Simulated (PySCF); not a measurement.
PySCF input:

```python
from pyscf import gto, scf, mp, cc as ccmod

mol = gto.M(
    atom='''
    Al    0.08830293    0.05630075    0.00075444
    F    -1.33568991   -0.85161768   -0.01141179
    F    -0.12697174    1.54065567   -0.66130369
    F     1.33511297   -0.77036129    0.67162574
    ''',
    basis='cc-pvdz',
    charge=1,
    spin=1,
    verbose=4,
)

mf = scf.UHF(mol)
mf.conv_tol = 1e-10
mf.max_cycle = 100
mf.kernel()
mo, _, stable, _ = mf.stability(return_status=True)
if not stable:
    mf.kernel(mf.make_rdm1(mo, mf.mo_occ))
mp2 = mp.MP2(mf, frozen=8).run()
cc = ccmod.CCSD(mf, frozen=8)
cc.max_cycle = 100
cc.kernel()
et = cc.ccsd_t()
print(f'E(CCSD(T)) = {cc.e_tot + et:.9f}')
```

Task: Which total energy does the run end on?

Result: -540.55004 Eh (CCSD(T)/cc-pVDZ).
